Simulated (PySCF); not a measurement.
Compound: 3-methyltetrahydrofuran, C₅H₁₀O.
Numbering: `[CH3:1][C@H:2]1[CH2:3][CH2:4][O:5][CH2:6]1` (hydrogens: H7, H8, H9 on C1; H10 on C2; H11, H12 on C3; H13, H14 on C4; H15, H16 on C6)

Structure used (PBE0-D3(BJ)/def2-SVP), in Å, numbered top down from 1:
```xyz
16
C5H10O angstrom
C     -1.9972   -0.5069   -0.0706
C     -0.6142   -0.0730    0.3760
C      0.5229   -1.0500    0.0250
C      1.7001   -0.1268   -0.3487
O      1.2807    1.1924   -0.0869
C     -0.1076    1.2182   -0.2663
H     -2.0291   -0.6638   -1.1614
H     -2.2980   -1.4503    0.4099
H     -2.7573    0.2492    0.1813
H     -0.6167    0.0843    1.4677
H      0.2386   -1.6915   -0.8240
H      0.7617   -1.7149    0.8674
H      2.6130   -0.3173    0.2351
H      1.9583   -0.2423   -1.4198
H     -0.5056    2.1331    0.1971
H     -0.3765    1.2354   -1.3461
```

All values: CAM-B3LYP/def2-SVPD (PySCF, non-relativistic), on one gas-phase PBE0-D3(BJ)/def2-SVP geometry that isn't relaxed in the solvent. The solvent is an IEF-PCM continuum (cavity from Bondi-type radii × 1.2), and excitations are vertical TDDFT with non-equilibrium linear response and a frozen core. Only the electrostatic response of the medium enters.

```tsv
run	E − E(gas) (kJ/mol)	HOMO (eV)	HOMO–LUMO gap (eV)	dipole (D)	lowest singlet (eV)	static polarisability (au)
gas	0.00	-8.75	10.09	1.74	7.10	62.6
P	-13.65	-8.81	10.33	2.28	7.13	83.3
Q	-9.83	-8.78	10.27	2.12	7.13	76.7
```

The runs were made in chloroform and methanol. Which run belongs to which solvent?

P = methanol, Q = chloroform. The dielectric constants are 4.711 (chloroform), 32.61 (methanol), and the energy falls further as ε rises. The optical constants n² used for the excitations are 2.09, 1.77 in the same order. In this model the ground state sees the solvent through ε alone.

How constant is the ratio of the lowering to (ε − 1)/(2ε + 1)?

```csv
solvent,(ε − 1)/(2ε + 1),E − E(gas) (kJ/mol),ratio (kJ/mol),polarisation term (kJ/mol)
chloroform,0.356,-9.83,-27.6,-10.98
methanol,0.477,-13.65,-28.6,-15.95
```

The ratio changes by +3.5 % in size from chloroform to methanol. The polarisation term is half the interaction of the solute with the induced surface charges.

Cost: 3 timed runs behind this (TDDFT CAM-B3LYP/def2-SVPD; inputs of 16 atoms) took 64 to 75 s of wall time each, on one thread (processor not recorded).
